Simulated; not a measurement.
Born–Oppenheimer molecular dynamics of CH$_{5}$B (7 atoms, charge 0, multiplicity 1). It starts at the highest image of a converged band. Of that band: Neighbouring images differ by up to 2.2 eV, so the band resolves the path poorly. A vibrational analysis at the climbing image gives one clearly imaginary mode, 973i cm⁻¹: a first-order saddle point.

The calculation used RKS B3LYP/def2-SVP.

```yaml
ensemble: NVE (velocity Verlet)
time_step: 0.5 fs
steps_asked: 200
starting_velocities_drawn_for: 300 K
seed: 8964
```

First frame:

```xyz
7
Properties=species:S:1:pos:R:3
B 0.224 -0.057 -0.544
C 0.950 -0.039 1.444
H 0.130 -0.584 1.930
H 1.926 -0.436 1.761
H 0.891 1.041 1.628
H 1.242 -0.406 0.180
H -0.764 0.481 -0.103
```

Q: What does the run give?

A: All steps were run.

| Item | Value |
| --- | --- |
| steps done | 200 |
| time covered | 100 fs |
| mean temperature over the second half | 820 K |
| spread of the potential energy over the second half | 1.6 meV per atom |
| mean potential energy of the second half above the start | -47.9 meV per atom |

The conserved energy stayed within 0.13 meV per atom of its start (net change 0.047 meV per atom), so the integration is sound. The kinetic energy rose, since the run started high on the potential surface and went downhill. It ends in pieces (BH + CH4), so much of that is their flight and rotation, not heat. A run of 0.1 ps of so small a system gives no equilibrium averages. The orbitals stay closed-shell, which can raise the energy where a bond breaks towards radicals; this wasn't checked here.

Q: What happens to the structure?

A: Between its relaxed ends the band would form C2–H6 and break B1–C2, B1–H6. These pairs go: C2–H6 1.35 → 1.10 Å, B1–C2 2.12 → 5.14 Å, B1–H6 1.30 → 5.69 Å. In the last frame they stand as after the step (other bonds may differ from the relaxed reactants and products). It ends as BH + CH4. Pairs count as bonded within 1.25 times the sum of covalent radii (0.12 Å more for H–H). This is one draw of velocities; another would differ in detail.

Q: How do temperature and energy run in time?

A: 
```
time (fs)  T (K)  potential energy less start (eV)  conserved less start (meV/atom)
        0    300                             0.000                             0.00
        3    169                             0.085                             0.12
        6    153                             0.096                             0.07
        9    180                             0.078                             0.07
       12    202                             0.064                             0.11
       15    359                            -0.037                             0.06
       18    469                            -0.109                             0.10
       21    594                            -0.190                             0.07
       24    684                            -0.248                             0.09
       27    732                            -0.279                             0.06
       30    703                            -0.260                             0.11
       33    764                            -0.299                             0.09
       36    820                            -0.336                             0.07
       39    794                            -0.318                             0.09
       42    770                            -0.303                             0.09
       45    808                            -0.328                             0.09
       48    856                            -0.359                             0.06
       51    818                            -0.334                             0.10
       54    793                            -0.318                             0.10
       57    831                            -0.343                             0.08
       60    841                            -0.349                             0.09
       63    825                            -0.339                             0.08
       66    804                            -0.325                             0.10
       69    824                            -0.338                             0.08
       72    830                            -0.342                             0.09
       75    826                            -0.339                             0.09
       78    825                            -0.339                             0.07
       81    795                            -0.319                             0.11
       84    823                            -0.337                             0.07
       87    828                            -0.341                             0.10
       90    832                            -0.343                             0.07
       93    789                            -0.315                             0.11
       96    813                            -0.331                             0.09
       99    854                            -0.358                             0.06
```

Time of the run: 3.3 min on 1 thread of Arm Neoverse V1 (shared host), peak memory 0.089 GiB.
